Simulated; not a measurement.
C2H6S, triplet, at the geometry of the source list (a higher spin typed on purpose: for a closed-shell molecule this is an excited state); B3LYP5/6-31G**.

The input:
Input:
```yaml
crystal:
  periodic: [false, false, false]
  atoms:
    - {symbol: C, position_ang: [1.28920000, 0.41960000, 0.22650000]}
    - {symbol: S, position_ang: [0.02880000, 0.52940000, -1.07260000]}
    - {symbol: C, position_ang: [-1.28860000, -0.40750000, -0.25100000]}
    - {symbol: H, position_ang: [1.53640000, -0.62310000, 0.40600000]}
    - {symbol: H, position_ang: [2.16240000, 0.95180000, -0.13410000]}
    - {symbol: H, position_ang: [0.91720000, 0.88640000, 1.13440000]}
    - {symbol: H, position_ang: [-0.94620000, -1.41970000, -0.05390000]}
    - {symbol: H, position_ang: [-2.13390000, -0.42670000, -0.92980000]}
    - {symbol: H, position_ang: [-1.56550000, 0.08980000, 0.67460000]}
basis:
  gaussian:
    orbitals: 6-31G__.json
hamiltonian:
  xc: b3lyp5
magnetization: {spin_polarized: true, initial_magnetization: 2}
accuracy: high
```
The basis file holds 6-31G** in the JSON format of the Basis Set Exchange.

The log (banner, timings and long lists left out):

```
Functional definition: B3LYP5
1849 factors; integrals over basis functions are off by at most 4.1e-9 eV
mean field evaluation 1: about -12992.7371 eV, gradient 3.6e1 eV
mean field evaluation 2: about -12990.1819 eV, gradient 4.1e1 eV
mean field evaluation 4: about -12998.7908 eV, gradient 7.7e-1 eV
mean field evaluation 8: about -12998.9237 eV, gradient 6.4e-2 eV
mean field evaluation 16: about -12998.9237 eV, gradient 1.4e-5 eV
mean field -12998.92369706 eV, -477.7016348799 hartree, gradient 8.7e-8 eV, S^2 2.003195; 2 other end points of the search recorded, 0 dependent functions left out
reference -12998.92373051 eV, -477.7016361093 hartree; 18, 16 occupied and 61, 63 virtual orbitals, 1849 factors
Total energy: -12998.92373051 eV, -477.7016361093 hartree
```
